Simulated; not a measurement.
Program: an electronic-structure code.

Input file:

```yaml
crystal:
  periodic: [false, false, false]
  atoms:
    - { symbol: "N", position_ang: [-1.893407, 0.74534, -1.007082] }
    - { symbol: Al, position_ang: [-0.173624, 0.900664, -0.624134] }
    - { symbol: Si, position_ang: [0.868048, -0.790442, 0.846038] }
    - { symbol: H, position_ang: [-2.691938, 0.441518, -1.519538] }
    - { symbol: H, position_ang: [0.56555, 2.183788, -1.184361] }
    - { symbol: H, position_ang: [1.559509, -0.156925, 1.993459] }
    - { symbol: H, position_ang: [1.885485, -1.574596, 0.104801] }
    - { symbol: H, position_ang: [-0.119634, -1.749357, 1.390806] }
magnetization:
  spin_polarized: true
  initial_magnetization: 1
basis:
  gaussian: { orbitals: "6-31G*" }
hamiltonian:
  xc: hf
neb:
  order_check: false
  images: 9
  f_tol: 0.05
  max_iterations: 8
  final_atoms:
    - { symbol: "N", position_ang: [-1.79069027, 0.57085739, -1.27967756] }
    - { symbol: Al, position_ang: [-0.17243769, 0.88899454, -0.63513246] }
    - { symbol: Si, position_ang: [0.86997453, -0.79252315, 0.84575634] }
    - { symbol: H, position_ang: [-2.78645737, 0.60565415, -1.28381153] }
    - { symbol: H, position_ang: [0.55539348, 2.19271668, -1.16144998] }
    - { symbol: H, position_ang: [1.51677139, -0.14187609, 2.01021185] }
    - { symbol: H, position_ang: [1.92141547, -1.55704715, 0.13383969] }
  initial_path: idpp
```

Command:

```bash
$ dft run input.yaml --threads 1 --pin off --max-ram 2048MiB --backend cpu --events-out ev --progress --plain --runs-dir out
```

Question: What happens when this is run?

Answer: The program refused the input.

```
Error: invalid value for `neb.final_atoms`: lists 7 atoms but crystal.atoms has 8 — the final endpoint must contain the same atoms in the same order
```

Run time: the run behind this (8 atoms in its input) lasted 0.03 s of wall time on one thread of Arm Neoverse V1. The host was shared with other jobs. The program was a development build.
